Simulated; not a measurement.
System: chlorine atom, Cl (charge 0, doublet).

Parts of the frozen-core correlation energy in cc-pV(D+d)Z (unnamed code hartree). Frozen orbitals: 5; correlated occupied orbitals by spin: 4 and 3; virtual: 14 and 15. UHF or UKS for open shells. No spin-orbit coupling. No relativistic terms.

```tsv
term	value
reference (HF)	-459.47140
MP2 opposite-spin	-0.08424
MP2 same-spin	…
CCSD correlation	…
(T)	…
CCSDT minus CCSD(T)	-0.00027
CCSDT(Q) minus CCSD(T)	-0.00041
T1 diagnostic	0.006
largest doubles amplitude	0.048
<S^2> of the reference	0.756
```

Fill in the missing entries.


- MP2 same-spin, value: -0.02837
- CCSD correlation, value: -0.13114
- (T), value: -0.00149
